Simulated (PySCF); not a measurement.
# BH₃: electronic structure in real space, part 2 of 4

Aim: take BH₃ and analyse its density (charges, bond critical points, surface potential), see where an electron leaves and enters, pull one bond apart with RHF, UHF and CASSCF, compute its lowest excited states and localise its valence orbitals.

PySCF 2.14.0; Gaussian basis, gas phase. Earlier steps stand in the parts before.

## Step 4: Removing and adding an electron (HF/def2-svpd)

File input.py:

```python
import numpy as np
from pyscf import gto, scf, dft
from pyscf.scf import atom_ks, atom_hf
from scipy.linalg import block_diag

def solve(mol, dm0=None, hcore=None):
    mf = scf.UHF(mol) if mol.spin else scf.RHF(mol)
    mf = mf.density_fit(auxbasis='def2-universal-jkfit')
    mf.conv_tol, mf.max_cycle = 1e-8, 80
    if hcore is not None:
        mf.get_hcore = lambda *args: hcore
    mf.kernel(dm0)
    if not mf.converged:
        mf = mf.newton().run(mf.mo_coeff, mf.mo_occ, max_cycle=30)
    assert mf.converged, 'SCF not converged'
    return mf

mol = gto.M(atom='''
B      0.00000     0.00000     0.00000
H     -0.30093     1.12490     0.00000
H     -0.82373    -0.82307     0.00000
H      1.12466    -0.30184     0.00000
''', basis='def2-svpd', charge=0, spin=0, verbose=4)
mf = solve(mol)
out = dict(e0=mf.e_tot, dm0=mf.make_rdm1(), c=mf.mo_coeff, occ=mf.mo_occ, eps=mf.mo_energy)
for name, dq, spin in [('cation', 1, 1), ('anion', -1, 1)]:
    ion = mol.copy().set(charge=mol.charge + dq, spin=spin).build()
    mi = solve(ion)
    if spin and dq > 0 and mol.nao < 130:
        c, _, stable, _ = mi.stability(return_status=True)
        if not stable:
            mi = solve(ion, mi.make_rdm1(c, mi.mo_occ))
    print(name, 'vertical energy change / eV', (mi.e_tot - mf.e_tot) * 27.211386)
    out.update({'e_' + name: mi.e_tot, 'dm_' + name: mi.make_rdm1(), 's2_' + name: mi.spin_square()[0], 'eps_' + name: mi.mo_energy, 'occ_' + name: mi.mo_occ})
# spherically averaged free atoms, for the promolecule
atm = scf.atom_hf.get_atm_nrhf(mol)
pro = block_diag(*[(atm[a[0]][2] * atm[a[0]][3]) @ atm[a[0]][2].T for a in mol._atom])
np.savez('result.npz', pro=pro, **out)
```

Command:

```console
OMP_NUM_THREADS=1 python input.py
```

Output:

```text
[ENV] PYSCF_TMPDIR <dir>
[ENV] PYSCF_MAX_MEMORY 1650
[INPUT] verbose = 4
[INPUT] num. atoms = 4
[INPUT] num. electrons = 8
[INPUT] charge = 0
[INPUT] spin (= nelec alpha-beta = 2S) = 0
[INPUT] symmetry False subgroup None
[INPUT] Mole.unit = angstrom
[INPUT] Symbol           X                Y                Z      unit          X                Y                Z       unit  Magmom
[INPUT]  1 B      0.000000000000   0.000000000000   0.000000000000 AA    0.000000000000   0.000000000000   0.000000000000 Bohr   0.0
[INPUT]  2 H     -0.300930000000   1.124900000000   0.000000000000 AA   -0.568675282665   2.125752917523   0.000000000000 Bohr   0.0
[INPUT]  3 H     -0.823730000000  -0.823070000000   0.000000000000 AA   -1.556624100588  -1.555376881346   0.000000000000 Bohr   0.0
[INPUT]  4 H      1.124660000000  -0.301840000000   0.000000000000 AA    2.125299383253  -0.570394933439   0.000000000000 Bohr   0.0

nuclear repulsion = 7.60371288109917
number of shells = 20
number of NR pGTOs = 60
number of NR cGTOs = 44
basis = def2-svpd
ecp = {}

******** <class 'pyscf.df.df_jk.DFRHF'> ********
method = DFRHF
initial guess = minao
damping factor = 0
level_shift factor = 0
DIIS = <class 'pyscf.scf.diis.CDIIS'>
diis_start_cycle = 1
diis_space = 8
diis_damp = 0
SCF conv_tol = 1e-08
SCF conv_tol_grad = None
SCF max_cycles = 80
direct_scf = False
Set gradient conv threshold to 0.0001
Initial guess from minao.
******** <class 'pyscf.df.df.DF'> ********
auxbasis = def2-universal-jkfit
init E= -26.122004628519
[... the frontier-level lines of each cycle are left out ...]
cycle= 1 E= -26.3535229263738  delta_E= -0.232  |g|= 0.186  |ddm|= 1.48
cycle= 2 E= -26.3684186454646  delta_E= -0.0149  |g|= 0.042  |ddm|= 0.287
cycle= 3 E= -26.3692685364848  delta_E= -0.00085  |g|= 0.00766  |ddm|= 0.182
cycle= 4 E= -26.3693020223731  delta_E= -3.35e-05  |g|= 0.000653  |ddm|= 0.0309
cycle= 5 E= -26.3693023029126  delta_E= -2.81e-07  |g|= 8.5e-05  |ddm|= 0.00218
cycle= 6 E= -26.3693023085518  delta_E= -5.64e-09  |g|= 1.12e-05  |ddm|= 0.000253
Extra cycle  E= -26.3693023086476  delta_E= -9.58e-11  |g|= 3.84e-06  |ddm|= 4.53e-05
converged SCF energy = -26.3693023086476

******** <class 'pyscf.df.df_jk.DFUHF'> ********
method = DFUHF
initial guess = minao
damping factor = 0
level_shift factor = 0
DIIS = <class 'pyscf.scf.diis.CDIIS'>
diis_start_cycle = 1
diis_space = 8
diis_damp = 0
SCF conv_tol = 1e-08
SCF conv_tol_grad = None
SCF max_cycles = 80
direct_scf = False
number electrons alpha = 4  beta = 3
Set gradient conv threshold to 0.0001
******** <class 'pyscf.df.df.DF'> ********
auxbasis = def2-universal-jkfit
init E= -26.122004628519



cycle= 1 E= -25.8364373463012  delta_E= 0.286  |g|= 0.257  |ddm|= 1.05
cycle= 2 E= -25.9024831684414  delta_E= -0.066  |g|= 0.0595  |ddm|= 0.302
cycle= 3 E= -25.9061208964822  delta_E= -0.00364  |g|= 0.0198  |ddm|= 0.191
cycle= 4 E= -25.9066416487249  delta_E= -0.000521  |g|= 0.00547  |ddm|= 0.0484
cycle= 5 E= -25.9066967815807  delta_E= -5.51e-05  |g|= 0.00161  |ddm|= 0.0162
cycle= 6 E= -25.9067039551526  delta_E= -7.17e-06  |g|= 0.000769  |ddm|= 0.00583
cycle= 7 E= -25.9067066569184  delta_E= -2.7e-06  |g|= 0.000494  |ddm|= 0.00261
cycle= 8 E= -25.9067083985329  delta_E= -1.74e-06  |g|= 0.000423  |ddm|= 0.00179
cycle= 9 E= -25.9067099797184  delta_E= -1.58e-06  |g|= 0.000417  |ddm|= 0.00161
cycle= 10 E= -25.9067088880624  delta_E= 1.09e-06  |g|= 0.000413  |ddm|= 0.00107
cycle= 11 E= -25.9066946299281  delta_E= 1.43e-05  |g|= 0.000359  |ddm|= 0.0152
cycle= 12 E= -25.90667093683  delta_E= 2.37e-05  |g|= 0.000541  |ddm|= 0.0363
cycle= 13 E= -25.906671597113  delta_E= -6.6e-07  |g|= 0.000766  |ddm|= 0.00245
cycle= 14 E= -25.9066631950718  delta_E= 8.4e-06  |g|= 0.00102  |ddm|= 0.0282
cycle= 15 E= -25.9066633052114  delta_E= -1.1e-07  |g|= 0.000983  |ddm|= 0.000198
cycle= 16 E= -25.906663457146  delta_E= -1.52e-07  |g|= 0.000944  |ddm|= 0.000558
cycle= 17 E= -25.9066638410763  delta_E= -3.84e-07  |g|= 0.000572  |ddm|= 0.00463
cycle= 18 E= -25.9066641667153  delta_E= -3.26e-07  |g|= 0.000112  |ddm|= 0.00418
...
cycle= 6 E= -25.9068208163608  delta_E= -5.79e-06  |g|= 0.000699  |ddm|= 0.00382
cycle= 7 E= -25.9068233001065  delta_E= -2.48e-06  |g|= 0.000646  |ddm|= 0.00182
cycle= 8 E= -25.9068275252671  delta_E= -4.23e-06  |g|= 0.000638  |ddm|= 0.00274
cycle= 9 E= -25.9068251076424  delta_E= 2.42e-06  |g|= 0.000637  |ddm|= 0.00151
cycle= 10 E= -25.9068259657563  delta_E= -8.58e-07  |g|= 0.000638  |ddm|= 0.00053
cycle= 11 E= -25.9066720629072  delta_E= 0.000154  |g|= 0.00351  |ddm|= 0.108
cycle= 12 E= -25.9067248718203  delta_E= -5.28e-05  |g|= 0.00157  |ddm|= 0.0403
cycle= 13 E= -25.9067395551719  delta_E= -1.47e-05  |g|= 0.00124  |ddm|= 0.0109
cycle= 14 E= -25.9067568938875  delta_E= -1.73e-05  |g|= 0.000944  |ddm|= 0.0124
cycle= 15 E= -25.9067556786387  delta_E= 1.22e-06  |g|= 0.000874  |ddm|= 0.00113
cycle= 16 E= -25.9066012593717  delta_E= 0.000154  |g|= 0.00689  |ddm|= 0.119
cycle= 17 E= -25.9065952281531  delta_E= 6.03e-06  |g|= 0.00721  |ddm|= 0.000856
cycle= 18 E= -25.9066158301535  delta_E= -2.06e-05  |g|= 0.00602  |ddm|= 0.0118
cycle= 19 E= -25.9066643736212  delta_E= -4.85e-05  |g|= 0.000399  |ddm|= 0.0231
cycle= 20 E= -25.9066628213686  delta_E= 1.55e-06  |g|= 0.000515  |ddm|= 0.00991
cycle= 21 E= -25.9066628823596  delta_E= -6.1e-08  |g|= 0.000249  |ddm|= 0.00356
cycle= 22 E= -25.9066629143548  delta_E= -3.2e-08  |g|= 7.12e-05  |ddm|= 0.00203
cycle= 23 E= -25.906662913091  delta_E= 1.26e-09  |g|= 4.84e-05  |ddm|= 0.000982
Extra cycle  E= -25.9066629154802  delta_E= -2.39e-09  |g|= 2.11e-05  |ddm|= 5.79e-05
converged SCF energy = -25.9066629154802  <S^2> = 0.77649039  2S+1 = 2.0263172
cation vertical energy change / eV 12.589059106282923

******** <class 'pyscf.df.df_jk.DFUHF'> ********
method = DFUHF
initial guess = minao
damping factor = 0
level_shift factor = 0
DIIS = <class 'pyscf.scf.diis.CDIIS'>
diis_start_cycle = 1
diis_space = 8
diis_damp = 0
SCF conv_tol = 1e-08
SCF conv_tol_grad = None
SCF max_cycles = 80
direct_scf = False
number electrons alpha = 5  beta = 4
Set gradient conv threshold to 0.0001
******** <class 'pyscf.df.df.DF'> ********
auxbasis = def2-universal-jkfit
init E= -26.122004628519


cycle= 1 E= -26.3017738513134  delta_E= -0.18  |g|= 0.156  |ddm|= 1.12
cycle= 2 E= -26.3236462693813  delta_E= -0.0219  |g|= 0.0423  |ddm|= 0.436
cycle= 3 E= -26.325224849601  delta_E= -0.00158  |g|= 0.0132  |ddm|= 0.116
cycle= 4 E= -26.3254546245335  delta_E= -0.00023  |g|= 0.00466  |ddm|= 0.054
cycle= 5 E= -26.3254989894548  delta_E= -4.44e-05  |g|= 0.00155  |ddm|= 0.0221
cycle= 6 E= -26.3255048661618  delta_E= -5.88e-06  |g|= 0.000314  |ddm|= 0.00739
cycle= 7 E= -26.3255051202345  delta_E= -2.54e-07  |g|= 0.000109  |ddm|= 0.00147
cycle= 8 E= -26.3255051543238  delta_E= -3.41e-08  |g|= 1.83e-05  |ddm|= 0.000555
cycle= 9 E= -26.3255051551336  delta_E= -8.1e-10  |g|= 2.61e-06  |ddm|= 0.000139
Extra cycle  E= -26.3255051551441  delta_E= -1.05e-11  |g|= 1e-06  |ddm|= 1.51e-05
converged SCF energy = -26.3255051551441  <S^2> = 0.76026844  2S+1 = 2.0102422
anion vertical energy change / eV 1.1917812496837643
Spherically averaged atomic HF for {'B', 'H'}

******** <class 'pyscf.scf.atom_hf.AtomSphAverageRHF'> ********
method = AtomSphAverageRHF
initial guess = minao
damping factor = 0
level_shift factor = 0
DIIS = <class 'pyscf.scf.diis.CDIIS'>
diis_start_cycle = 1
diis_space = 8
diis_damp = 0
SCF conv_tol = 1e-09
SCF conv_tol_grad = None
SCF max_cycles = 50
direct_scf = True
direct_scf_tol = 1e-13
atom = B
Set gradient conv threshold to 3.16228e-05
init E= -24.3081086272306
cycle= 1 E= -24.3414919517374  delta_E= -0.0334  |g|=    0  |ddm|= 0.445
cycle= 2 E= -24.3428130098671  delta_E= -0.00132  |g|=    0  |ddm|= 0.129
cycle= 3 E= -24.3428726291412  delta_E= -5.96e-05  |g|=    0  |ddm|= 0.0159
cycle= 4 E= -24.342872854147  delta_E= -2.25e-07  |g|=    0  |ddm|= 0.00304
cycle= 5 E= -24.3428728553403  delta_E= -1.19e-09  |g|=    0  |ddm|= 0.000131
cycle= 6 E= -24.3428728553644  delta_E= -2.41e-11  |g|=    0  |ddm|= 2.72e-05
Extra cycle  E= -24.3428728553644  delta_E= -3.55e-15  |g|=    0  |ddm|= 2.41e-07
Atomic HF for atom  B  converged. SCF energy = -24.3428728553644

******** 1 electron system ********
Atomic HF for atom  H  converged. SCF energy = -0.499278405714347
```

Run time: 1.3 s. Hardware: 1 thread of Intel Xeon Platinum 8488C (Sapphire Rapids), shared host; peak memory 0.19 GiB.

(Continued in part 3 of 4.)
